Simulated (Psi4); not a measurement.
# CASSCF(7,8)/aug-cc-pVDZ (density fitting, density fitting for correlation, nat orbs yes, sweep point 5) run of OF (Oxygen monofluoride)

What is the energy change on altering one bond length of OF (Oxygen monofluoride) at CASSCF(7,8)/aug-cc-pVDZ (density fitting, density fitting for correlation, nat orbs yes, sweep point 5)? 

The calculation is run with Psi4 1.11.

## (1) Starting point

OF has 2 atoms, charge 0, and is taken as a doublet. As SMILES, `[O]F`. The coordinates come from a PBE0-D4/def2-TZVP relaxation.

Bond lengths: O1–F2 1.330 Å.

## (2) A single-point energy at CASSCF(7,8)/aug-cc-pVDZ (density fitting, density fitting for correlation, nat orbs yes, sweep point 5)

Contents of job.py:

```python
import psi4

psi4.set_memory('1600 MB')
psi4.set_num_threads(1)
psi4.set_output_file('fo.out', False)

mol = psi4.geometry("""
0 2
O      0.000000     0.000000    -0.015950
F      0.000000     0.000000     1.314400
symmetry c1
""")

options = {'reference': 'rohf', 'puream': True, 'scf_type': 'df', 'restricted_docc': [5], 'active': [8], 'mcscf_type': 'df', 'mcscf_maxiter': 80, 'mcscf_r_convergence': 0.0001, 'mcscf_e_convergence': 1e-06, 'nat_orbs': True, 'maxiter': 100}
psi4.set_options(options)

e, wfn = psi4.energy("casscf/aug-cc-pVDZ", molecule=mol, return_wfn=True)
print(f'casscf/aug-cc-pVDZ energy: {e:.10f} Eh')
```

Launch:

```sh
python job.py
```

fo.out:

```text
Psi4 1.11 release

   => Loading Basis Set <=

    Name: AUG-CC-PVDZ
    Role: ORBITAL
    Keyword: BASIS

         ---------------------------------------------------------
                                   SCF
                             ROHF Reference
                        1 Threads,   1525 MiB Core
         ---------------------------------------------------------

  ==> Geometry <==

    Molecular point group: c1
    Full point group: C_inf_v

    Geometry (in Angstrom), charge = 0, multiplicity = 2:

       Center              X                  Y                   Z               Mass
    ------------   -----------------  -----------------  -----------------  -----------------
         O            0.000000000000     0.000000000000    -0.722267199834    15.994914619570
         F            0.000000000000     0.000000000000     0.608082800166    18.998403162730

  Running in c1 symmetry.

  Rotational constants: A = ************  B =      1.09686  C =      1.09686 [cm^-1]
  Rotational constants: A = ************  B =  32883.00257  C =  32883.00257 [MHz]
  Nuclear repulsion =   28.639650594384939

  Charge       = 0
  Multiplicity = 2
  Electrons    = 17
  Nalpha       = 9
  Nbeta        = 8

  ==> Algorithm <==

  SCF Algorithm Type is DF.
  DIIS enabled.
  MOM disabled.
  Fractional occupation disabled.
  Guess Type is SAD.
  Energy threshold   = 1.00e-08
  Density threshold  = 1.00e-08
  Integral threshold = 1.00e-12

  ==> Primary Basis <==

  Basis Set: AUG-CC-PVDZ
    Blend: AUG-CC-PVDZ
    Number of shells: 18
    Number of basis functions: 46
    Number of Cartesian functions: 50
    Spherical Harmonics?: true
    Max angular momentum: 2

   => Loading Basis Set <=

    Name: (AUG-CC-PVDZ AUX)
    Role: JKFIT
    Keyword: DF_BASIS_SCF

  ==> Integral Setup <==

  DFHelper Memory: AOs need 0.003 GiB; user supplied 1.118 GiB.
  SCF_SUBTYPE=INCORE selected. In-core MEM_DF algorithm will be used.
  Using in-core AOs.

  ==> MemDFJK: Density-Fitted J/K Matrices <==

    J tasked:                   Yes
    K tasked:                   Yes
    wK tasked:                   No
    Memory [MiB]:              1144
    Algorithm:                 Core
    Schwarz Cutoff:           1E-12
    Mask sparsity (%):       0.0000
    Fitting Condition:        1E-10

   => Auxiliary Basis Set <=

  Basis Set: (AUG-CC-PVDZ AUX)
    Blend: AUG-CC-PVDZ-JKFIT
    Number of shells: 56
    Number of basis functions: 172
    Number of Cartesian functions: 202
    Spherical Harmonics?: true
    Max angular momentum: 3

  Minimum eigenvalue in the overlap matrix is 2.9189078701E-03.
  Reciprocal condition number of the overlap matrix is 7.5942304677E-04.
    Using symmetric orthogonalization.

  ==> Pre-Iterations <==

  SCF Guess: Superposition of Atomic Densities via on-the-fly atomic UHF (no occupation information).

   -------------------------
    Irrep   Nso     Nmo
   -------------------------
     A         46      46
   -------------------------
    Total      46      46
   -------------------------

  ==> Iterations <==

                           Total Energy        Delta E     RMS |[F,P]|

   @DF-ROHF iter SAD:  -173.40383133667609   -1.73404e+02   0.00000e+00
   @DF-ROHF iter   1:  -174.09612909706505   -6.92298e-01   4.35781e-03 DIIS
   @DF-ROHF iter   2:  -174.13391460044855   -3.77855e-02   2.25548e-03 DIIS
   @DF-ROHF iter   3:  -174.14142940809060   -7.51481e-03   7.95042e-04 DIIS
   @DF-ROHF iter   4:  -174.14343568020203   -2.00627e-03   4.63660e-04 DIIS
   @DF-ROHF iter   5:  -174.14396449993129   -5.28820e-04   1.35413e-04 DIIS
   @DF-ROHF iter   6:  -174.14400766450359   -4.31646e-05   4.47900e-05 DIIS
   @DF-ROHF iter   7:  -174.14401924607603   -1.15816e-05   1.20544e-05 DIIS
   @DF-ROHF iter   8:  -174.14402017268225   -9.26606e-07   3.70347e-06 DIIS
   @DF-ROHF iter   9:  -174.14402021939975   -4.67175e-08   6.00096e-07 DIIS
   @DF-ROHF iter  10:  -174.14402022083800   -1.43825e-09   1.20298e-07 DIIS
   @DF-ROHF iter  11:  -174.14402022089490   -5.69003e-11   2.91551e-08 DIIS
   @DF-ROHF iter  12:  -174.14402022089791   -3.01270e-12   5.27552e-09 DIIS
  Energy and wave function converged.

  ==> Post-Iterations <==

    Orbital Energies [Eh]
    ---------------------

    Doubly Occupied:

       1A    -26.402815     2A    -20.753384     3A     -1.730899
       4A     -1.263594     5A     -0.783604     6A     -0.745334
       7A     -0.741960     8A     -0.559141

    Singly Occupied:

       9A     -0.285443

    Virtual:

      10A      0.122518    11A      0.167484    12A      0.189725
      13A      0.194152    14A      0.264345    15A      0.287529
      16A      0.289657    17A      0.305882    18A      0.509784
      19A      0.913548    20A      0.913749    21A      1.049562
      22A      1.058915    23A      1.133216    24A      1.294829
      25A      1.298980    26A      1.319516    27A      1.413752
      28A      1.414054    29A      1.550910    30A      1.561039
      31A      1.562553    32A      1.958503    33A      1.968211
      34A      2.049733    35A      2.336946    36A      3.320204
      37A      3.466930    38A      3.467532    39A      3.479620
      40A      3.499550    41A      4.090773    42A      4.818537
      43A      4.818542    44A      4.970077    45A      4.975339
      46A      5.120268

    Final Occupation by Irrep:
              A
    DOCC [     8 ]
    SOCC [     1 ]
    NA   [     9 ]
    NB   [     8 ]

  @DF-ROHF Final Energy:  -174.14402022089791

   => Energetics <=

    Nuclear Repulsion Energy =             28.6396505943849391
    One-Electron Energy =                -298.9192114472581352
    Two-Electron Energy =                  96.1355406319753030
    Total Energy =                       -174.1440202208979144

Computation Completed

Properties will be evaluated at   0.000000,   0.000000,   0.000000 [a0]

Properties computed using the SCF density matrix

 Multipole Moments:

 ------------------------------------------------------------------------------------
     Multipole            Electronic (a.u.)      Nuclear  (a.u.)        Total (a.u.)
 ------------------------------------------------------------------------------------

 L = 1.  Multiply by 2.5417464519 to convert [e a0] to [Debye]
 Dipole X            :          0.0000000            0.0000000            0.0000000
 Dipole Y            :         -0.0000000            0.0000000           -0.0000000
 Dipole Z            :          0.4225780           -0.5771080           -0.1545300
 Magnitude           :                                                    0.1545300

 ------------------------------------------------------------------------------------

	total time  =          1 seconds =       0.02 minutes
  Constructing Basis Sets for MCSCF...

   => Loading Basis Set <=

    Name: (AUG-CC-PVDZ AUX)
    Role: JKFIT
    Keyword: DF_BASIS_SCF

         ---------------------------------------------------------
                Multi-Configurational Self-Consistent Field
                            (a 'D E T C I' module)

         ---------------------------------------------------------

Warning: iopen=0,opentype!=closed. Making iopen=1

   ==> Parameters <==

    EX LEVEL       =        7      H0 BLOCKSIZE  =     1000
    VAL EX LEVEL   =        0      H0 GUESS SIZE =     1000
    H0COUPLINGSIZE =        0      H0 COUPLING   =       NO
    MAXITER        =       12      NUM PRINT     =       20
    NUM ROOTS      =        1      ICORE         =        1
    PRINT LVL      =        1      FCI           =      YES
    R CONV         = 1.00e-07      MIXED         =      YES
    E CONV         = 1.00e-06      MIXED4        =      YES
    R4S            =       NO      REPL OTF      =       NO
    DIAG METHOD    =      SEM      FOLLOW ROOT   =        0
    PRECONDITIONER = DAVIDSON      UPDATE        = DAVIDSON
    S              =   0.5000      Ms0           =       NO
    GUESS VECTOR   =  H0BLOCK      OPENTYPE      = HIGHSPIN
    COLLAPSE SIZE  =        1      HD AVG        = EVANGELISTI
    MAX NUM VECS   =       13      REF SYM       =     AUTO
    IOPEN        =      YES

    EX ALLOW       =  1  1  1  1  1  1  1
    STATE AVERAGE  =  0(1.00)

   ==> CI Orbital and Space information <==

   ------------------------------------
               Space    Total     A
   ------------------------------------
                 Nso       46    46
                 Nmo       46    46
               Ndocc        8     8
               Nsocc        1     1
   ------------------------------------
               MCSCF Spaces
   ------------------------------------
         Frozen DOCC        0     0
     Restricted DOCC        5     5
              Active        8     8
     Restricted UOCC       33    33
         Frozen UOCC        0     0
   ------------------------------------

   ==> Setting up CI strings <==

    There are 70 alpha and 56 beta strings
    The CI space requires 3920 (3.92E+03) determinants and 1 blocks

   ==> Setting up DF-MCSCF integrals <==

  DFHelper Memory: AOs need 0.003 GiB; user supplied 1.192 GiB.
  SCF_SUBTYPE=INCORE selected. In-core MEM_DF algorithm will be used.
  Using in-core AOs.

  ==> MemDFJK: Density-Fitted J/K Matrices <==

    J tasked:                   Yes
    K tasked:                   Yes
    wK tasked:                   No
    Memory [MiB]:              1220
    Algorithm:                 Core
    Schwarz Cutoff:           1E-12
    Mask sparsity (%):       0.0000
    Fitting Condition:        1E-10

   => Auxiliary Basis Set <=

  Basis Set: (AUG-CC-PVDZ AUX)
    Blend: AUG-CC-PVDZ-JKFIT
    Number of shells: 56
    Number of basis functions: 172
    Number of Cartesian functions: 202
    Spherical Harmonics?: true
    Max angular momentum: 3

  DFHelper Memory: AOs need 0.003 GiB; user supplied 1.192 GiB.
  SCF_SUBTYPE=INCORE selected. In-core MEM_DF algorithm will be used.
  Using in-core AOs.

   ==> Starting DF-MCSCF iterations <==

           Iter         Total Energy       Delta E   Orb RMS    CI RMS  NCI NORB
   @DF-MCSCF  1:   -174.147770151904   -3.7499e-03  1.50e-03  8.45e-07    6    1  Initial CI
      Warning! Maxstep = 2.00, scaling to 0.50
   @DF-MCSCF  2:   -174.201411698045   -5.3642e-02  7.86e-03  1.20e-06   12    1  TS
      Warning! Maxstep = 0.55, scaling to 0.50
   @DF-MCSCF  3:   -174.239081282573   -3.7670e-02  5.53e-03  4.51e-06   11    1  TS
   @DF-MCSCF  4:   -174.245454285207   -6.3730e-03  2.48e-03  2.59e-06   11    1  TS, DIIS
   @DF-MCSCF  5:   -174.247337203650   -1.8829e-03  1.67e-03  1.74e-06   12    1  TS, DIIS
   @DF-MCSCF  6:   -174.248844788760   -1.5076e-03  7.59e-04  1.25e-06   11    1  TS, DIIS
   @DF-MCSCF  7:   -174.249260733023   -4.1594e-04  4.55e-04  5.25e-07   12    1  TS, DIIS
   @DF-MCSCF  8:   -174.248830819773    4.2991e-04  6.90e-04  0.00e+00   12    1  TS, DIIS
   @DF-MCSCF  9:   -174.248415992912    4.1483e-04  6.93e-04  5.14e-07   12    1  TS, DIIS
   @DF-MCSCF 10:   -174.248317056548    9.8936e-05  5.61e-04  0.00e+00   12    1  TS, DIIS
   @DF-MCSCF 11:   -174.248421290425   -1.0423e-04  3.21e-04  0.00e+00   12    1  TS, DIIS
   @DF-MCSCF 12:   -174.248469984086   -4.8694e-05  2.31e-04  1.92e-07   12    1  TS, DIIS
   @DF-MCSCF 13:   -174.248516409285   -4.6425e-05  2.27e-04  1.97e-07   11    1  TS, DIIS
   @DF-MCSCF 14:   -174.248574289858   -5.7881e-05  2.58e-04  1.06e-07   12    1  TS, DIIS
   @DF-MCSCF 15:   -174.248453923870    1.2037e-04  1.66e-04  0.00e+00   12    1  TS, DIIS
   @DF-MCSCF 16:   -174.248410572938    4.3351e-05  1.09e-04  1.56e-07   12    1  TS, DIIS
   @DF-MCSCF 17:   -174.248371845722    3.8727e-05  5.65e-05  0.00e+00   12    1  TS, DIIS
   @DF-MCSCF 18:   -174.248367438501    4.4072e-06  5.07e-05  4.11e-08   11    1  TS, DIIS
   @DF-MCSCF 19:   -174.248360094140    7.3444e-06  3.08e-05  4.80e-08   12    1  TS, DIIS
   @DF-MCSCF 20:   -174.248359109197    9.8494e-07  2.59e-05  1.42e-08   12    1  TS, DIIS

          @DF-MCSCF has converged!

   @DF-MCSCF Final Energy: -174.248359109196684

   Computing CI Natural Orbitals

   ==> Starting CI iterations <==

    H0 Block Eigenvalue = -174.24552885

    Simultaneous Expansion Method (Block Davidson Method)
    Using 1 initial trial vectors

     Iter   Root       Total Energy       Delta E      C RMS

   @CI  0:     0   -174.245528850978   -1.6998E+01   1.0808E-01
   @CI  1:     0   -174.248141656749   -2.6128E-03   2.8481E-02
   @CI  2:     0   -174.248322062301   -1.8041E-04   9.9395E-03
   @CI  3:     0   -174.248352272989   -3.0211E-05   3.3899E-03
   @CI  4:     0   -174.248356754159   -4.4812E-06   1.7479E-03
   @CI  5:     0   -174.248358345254   -1.5911E-06   1.1675E-03
   @CI  6:     0   -174.248358931328   -5.8607E-07   6.4405E-04 c

   ==> Energetics <==

    SCF energy =         -174.144020220897914
    Total MCSCF energy = -174.248359109196684

   ==> MCSCF root 0 information <==

    MCSCF Root 0 energy =  -174.248358931327914

   Active Space Natural occupation numbers:

         A   1.986392         A   1.975855         A   1.937649
         A   1.011687         A   0.065007         A   0.011756
         A   0.011616         A   0.000038

   The 20 most important determinants:

    *   1    0.973957  (    0,    0)  6AX 7AX 8AX 9AA
    *   2    0.137888  (    2,    4)  6AX 7AX 9AA 10AX
    *   3    0.081150  (    2,    2)  6AX 7AA 8AB 9AX 10AA
    *   4    0.064566  (    0,    7)  6AX 7AA 8AA 9AX 10AB
    *   5    0.046607  (   18,   22)  7AX 8AX 9AA 12AX
    *   6    0.042657  (    7,   11)  6AX 8AX 9AA 11AX
    *   7    0.036755  (    2,   22)  6AA 7AX 8AB 9AA 10AA 12AB
    *   8    0.035747  (   18,    4)  6AB 7AX 8AA 9AA 10AB 12AA
    *   9   -0.031823  (    0,   27)  6AA 7AX 8AA 9AA 10AB 12AB
    *  10   -0.031410  (   23,    0)  6AB 7AX 8AB 9AA 10AA 12AA
    *  11   -0.031178  (    2,   11)  6AX 7AA 8AB 9AA 10AA 11AB
    *  12    0.030694  (    4,    6)  7AX 8AX 9AA 10AX
    *  13   -0.029728  (    5,    2)  6AX 7AA 8AX 9AB 11AA
    *  14   -0.028791  (    5,    4)  6AX 7AX 8AA 10AB 11AA
    *  15   -0.028761  (    1,    1)  6AX 7AX 8AA 9AB 10AA
    *  16   -0.027831  (    7,    4)  6AX 7AB 8AA 9AA 10AB 11AA
    *  17   -0.026862  (    7,    2)  6AX 8AX 9AX 11AA
    *  18    0.025399  (    0,   16)  6AX 7AA 8AA 9AA 10AB 11AB
    *  19   -0.025370  (    9,    0)  6AX 7AX 8AB 10AA 11AA
    *  20    0.024126  (   18,    2)  6AB 7AA 8AX 9AX 12AA

Properties will be evaluated at   0.000000,   0.000000,   0.000000 [a0]

Properties computed using the CASSCF density matrix

 Multipole Moments:

 ------------------------------------------------------------------------------------
     Multipole            Electronic (a.u.)      Nuclear  (a.u.)        Total (a.u.)
 ------------------------------------------------------------------------------------

 L = 1.  Multiply by 2.5417464519 to convert [e a0] to [Debye]
 Dipole X            :          0.0000000            0.0000000            0.0000000
 Dipole Y            :         -0.0000000            0.0000000           -0.0000000
 Dipole Z            :          0.5951441           -0.5771080            0.0180361
 Magnitude           :                                                    0.0180361

 ------------------------------------------------------------------------------------
```

On the terminal:

```text
casscf/aug-cc-pVDZ energy: -174.2483589313 Eh
```

Wall time 13 s (1 thread of Intel Xeon at 2.70GHz, shared host); peak memory 0.2 GiB.

(Continued in part 2 of 2.)
